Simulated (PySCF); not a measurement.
Isomers of C6H10.

All values: PBE0/def2-SVPD (PySCF) at GFN2-xTB geometries, gas phase, one conformer each. Core orbitals are frozen in the response; Δα² is half the sum of the squared differences of the principal polarisabilities.

Problem. Rank by polarisability anisotropy Δα, lowest first.
A. `[CH2:1]=[C:2]=[CH:3][CH:4]([CH3:5])[CH3:6]` with C2–C3–C4–C5 119°
B. `C1[C@@H](C)CC=1C`
C. `C=C1CC[C@@H]1C`
D. `[CH2:1]=[CH:2][CH:3]1[CH2:4][CH2:5][CH2:6]1` with C1–C2–C3–C4 -127°, C2–C3–C4–C5 -105°, C3–C4–C5–C6 -10°, C4–C5–C6–C3 10°, C2–C3–C6–C5 105°
E. `[CH3:1][CH2:2][C@@H:3]1[C@H:4]2[CH2:5][C@@H:6]12` with C1–C2–C3–C4 154°
F. `[CH2:1]=[CH:2][C:3](=[CH2:4])[CH2:5][CH3:6]` with C1–C2–C3–C4 -179°, C2–C3–C5–C6 79°

Solution. E (2.77 Å³), C (3.30 Å³), B (3.63 Å³), D (4.05 Å³), F (5.75 Å³), A (6.87 Å³).

Problem. Rank by HOMO–LUMO gap, highest first.
A. `[CH:1]#[C:2][CH2:3][CH2:4][CH2:5][CH3:6]` with C2–C3–C4–C5 -66°, C3–C4–C5–C6 178°
B. `[CH3:1][CH2:2][C@@H:3]1[C@H:4]2[CH2:5][C@@H:6]12` with C1–C2–C3–C4 154°
C. `CC1=C[C@@H](C)C1`
D. `[CH2:1]=[CH:2][C:3](=[CH2:4])[CH2:5][CH3:6]` with C1–C2–C3–C4 -179°, C2–C3–C5–C6 79°
E. `[CH2:1]=[C:2]=[CH:3][CH:4]([CH3:5])[CH3:6]` with C2–C3–C4–C5 119°
F. `C=C1CC[C@@H]1C`

Solution. A (8.38 eV), B (8.06 eV), E (7.61 eV), C (7.41 eV), F (7.24 eV), D (5.90 eV).

Problem. Rank by mean static polarisability, lowest first.
A. `[CH3:1][CH2:2][C:3]1=[C:4]([CH3:5])[CH2:6]1` with C1–C2–C3–C4 0°
B. `[CH3:1][CH2:2][C@@H:3]1[C@H:4]2[CH2:5][C@@H:6]12` with C1–C2–C3–C4 154°
C. `[CH2:1]=[CH:2][C:3](=[CH2:4])[CH2:5][CH3:6]` with C1–C2–C3–C4 -179°, C2–C3–C5–C6 79° (2-ethyl-1,3-butadiene)
D. `[CH2:1]=[CH:2][CH:3]=[C:4]([CH3:5])[CH3:6]` with C1–C2–C3–C4 180°
E. `C=C1CC[C@@H]1C`
F. `[CH3:1][CH:2]=[C:3]=[CH:4][CH2:5][CH3:6]` with C3–C4–C5–C6 118°

Solution. B (9.97 Å³), E (10.39 Å³), A (10.66 Å³), C (11.28 Å³), F (11.68 Å³), D (12.07 Å³).

All values together:

```csv
SMILES,μ (D),HOMO (eV),LUMO (eV),α (Å³),Δα (Å³)
C=C=CCCC,0.49,-7.20,0.33,11.46,7.24
CCC1=C(C)C1,0.91,-6.45,0.68,10.66,3.82
C=C=CC(C)C,0.46,-7.24,0.37,11.46,6.87
C=C1CC[C@@H]1C,0.51,-7.04,0.20,10.39,3.30
C=CC(=C)CC,0.27,-6.71,-0.81,11.28,5.75
CC=C=CCC,0.26,-7.08,0.41,11.68,8.12
C=CC=C(C)C,0.88,-6.28,-0.54,12.07,9.41
C#CCCCC,0.75,-7.67,0.70,10.48,3.48
CC1=C[C@@H](C)C1,0.35,-6.81,0.61,10.43,3.63
C=CC1CCC1,0.47,-7.27,0.41,10.42,4.05
CC[C@@H]1[C@H]2C[C@@H]12,0.60,-7.08,0.98,9.97,2.77
```

Conformers: `[CH2:1]=[C:2]=[CH:3][CH2:4][CH2:5][CH3:6]` with C2–C3–C4–C5 112°, C3–C4–C5–C6 179°; `[CH3:1][CH2:2][C:3]1=[C:4]([CH3:5])[CH2:6]1` with C1–C2–C3–C4 0°; `[CH2:1]=[C:2]=[CH:3][CH:4]([CH3:5])[CH3:6]` with C2–C3–C4–C5 119°; `[CH2:1]=[CH:2][C:3](=[CH2:4])[CH2:5][CH3:6]` with C1–C2–C3–C4 -179°, C2–C3–C5–C6 79°; `[CH3:1][CH:2]=[C:3]=[CH:4][CH2:5][CH3:6]` with C3–C4–C5–C6 118°; `[CH2:1]=[CH:2][CH:3]=[C:4]([CH3:5])[CH3:6]` with C1–C2–C3–C4 180°; `[CH:1]#[C:2][CH2:3][CH2:4][CH2:5][CH3:6]` with C2–C3–C4–C5 -66°, C3–C4–C5–C6 178°; `[CH2:1]=[CH:2][CH:3]1[CH2:4][CH2:5][CH2:6]1` with C1–C2–C3–C4 -127°, C2–C3–C4–C5 -105°, C3–C4–C5–C6 -10°, C4–C5–C6–C3 10°, C2–C3–C6–C5 105°; `[CH3:1][CH2:2][C@@H:3]1[C@H:4]2[CH2:5][C@@H:6]12` with C1–C2–C3–C4 154°.

Run times: 11 timed runs behind this (TDDFT PBE0/def2-SVPD; inputs of 16 atoms) took 18 to 79 s of wall time each (median 48 s), on one thread of various Arm Neoverse and Intel Xeon processors (where recorded). Some hosts were shared with other jobs.
